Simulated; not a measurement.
A run for the program: R-r2SCAN/def2-TZVPPD on ClH3S (a complex), monomers drawn apart or pushed together. Files ending in .json are basis or fitting sets from the Basis Set Exchange.

Input:
```yaml
crystal:
  periodic: [false, false, false]
  atoms:
    - {symbol: Cl, position_ang: [-0.23466976, 0.31584645, -0.70187454]}
    - {symbol: H, position_ang: [-0.51165338, 0.48619689, 0.55671537]}
    - {symbol: S, position_ang: [-0.86260529, 0.59821536, 2.67388782]}
    - {symbol: H, position_ang: [0.43139309, 0.36366670, 2.94815791]}
    - {symbol: H, position_ang: [-1.17715871, -0.70629500, 2.73695976]}
basis:
  gaussian:
    orbitals: def2-TZVPPD.json
hamiltonian:
  xc: {name: r2SCAN}
scf: {lower_state_search: off}
```

Program output:

```
WARN dft: RAYON_NUM_THREADS=1 ignored (pool sized by the plan → 1); use --threads N
Functional definition: r2SCAN
these checks for a lower state are left out or cut short: stability, starts, cluster_reference, orbital_swaps, neighbouring_geometries, increment
integrals: 0.06 GiB planned
819 factors; their error is unknown
mean field: 0.46 GiB planned
mean field evaluation 1: about -23405.6511 eV, gradient 1.7e1 eV
mean field evaluation 2: about -23405.8579 eV, gradient 1.6e1 eV
mean field evaluation 4: about -23406.3763 eV, gradient 6.3e-1 eV
mean field evaluation 8: about -23406.3562 eV, gradient 1.9e-1 eV
mean field evaluation 16: about -23406.3562 eV, gradient 8.1e-6 eV
mean field -23406.35620441 eV, -860.1677251140 hartree, gradient 8.3e-6 eV, S^2 0.000000; 0 other end points of the search recorded, 0 dependent functions left out
reference -23406.35622910 eV, -860.1677260215 hartree; 18, 18 occupied and 135, 135 virtual orbitals, 819 factors
Total energy: -23406.35622910 eV, -860.1677260215 hartree
Checks for a lower state left out: stability, starts, cluster_reference, orbital_swaps, neighbouring_geometries, increment
```

Self-consistency was reached.

Cost: very roughly 1.8 core-seconds.
